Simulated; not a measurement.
## Structure relaxation of Cs2ZrF6

All numbers below come from DFT PBE, scalar-relativistic, plane waves, PAW. Cutoff 420 eV, Γ-centred k mesh, Gaussian smearing, no spin polarisation in the final step.

The start puts Cs2ZrF6 on the sites of a reported MgV2O6 cell (C2/m, No. 12), with Zr in place of Mg, Cs in place of V, F in place of O, at a guessed volume.

```xyz
9
Lattice="5.7205 -2.1590 0.0000 5.7205 2.1590 0.0000 -3.0781 0.0000 7.7074" Properties=species:S:1:pos:R:3 pbc="T T T"
Cs    8.1540    0.0000    2.6483
Cs    0.2090    0.0000    5.0592
Zr    0.0000    0.0000    0.0000
F    10.1406    0.0000    2.1303
F    -1.7777    0.0000    5.5771
F     6.1889    0.0000    4.3562
F     2.1741    0.0000    3.3512
F     7.1074    0.0000    0.8733
F     1.2556    0.0000    6.8342
```

Cell and atoms relax at zero pressure; the relaxation can't lower the symmetry of the start. After a coarse first stage the cell is made exact in the group found at 0.06 Å.

Formation energies are uncorrected and refer to the elements' standard structures at the same level (F₂ as a molecule).

(1) Describe the relaxed structure.

(2) What are its volume, energy, density and gap?

## Answers

(1) It keeps C2/m (No. 12), but not the shape of the type it started on. Conventional cell: a = 10.500 Å, b = 3.528 Å, c = 11.496 Å, β = 101.3°. Around Cs lie 5 F at 2.88–2.97 Å; Zr has 2 F at 1.93 Å and 4 F at 2.15 Å; F on Wyckoff site i (2 atoms of the primitive cell) has 1 Zr at 1.93 Å; F on Wyckoff site i (2 atoms of the primitive cell) has 5 Cs at 2.88–2.97 Å, 1 F at 3.17 Å and 3 F at 3.53–3.58 Å; F on Wyckoff site i (2 atoms of the primitive cell) has 2 Zr at 2.15 Å and 1 F at 2.45 Å.

```cif
data_structure
_symmetry_space_group_name_H-M 'C2/m'
_symmetry_Int_Tables_number 12
_cell_length_a 10.4996
_cell_length_b 3.5277
_cell_length_c 11.4964
_cell_angle_alpha 90.000
_cell_angle_beta 101.258
_cell_angle_gamma 90.000
_cell_volume 417.62
loop_
_atom_site_label
_atom_site_type_symbol
_atom_site_symmetry_multiplicity
_atom_site_Wyckoff_symbol
_atom_site_fract_x
_atom_site_fract_y
_atom_site_fract_z
_atom_site_occupancy
Cs1 Cs 4 i 0.85947 0.00000 0.38299 1
Zr1 Zr 2 a 0.00000 0.00000 0.00000 1
F1 F 4 i 0.86413 0.00000 0.09177 1
F2 F 4 i 0.59081 0.00000 0.40508 1
F3 F 4 i 0.58148 0.00000 0.09206 1
```

(2) The volume per atom is 23.20 Å³ and the density is 3.75 g/cm³. The energy over the elements is -3.030 eV/atom and the gap on the 8×8×4 mesh is 0.68 eV.

The final run used a 8×8×4 mesh on its 9-atom cell and 0.02 eV smearing. Symmetry constrained the relaxation, so the result can be a saddle point. The steps took about 21 core-minutes in all.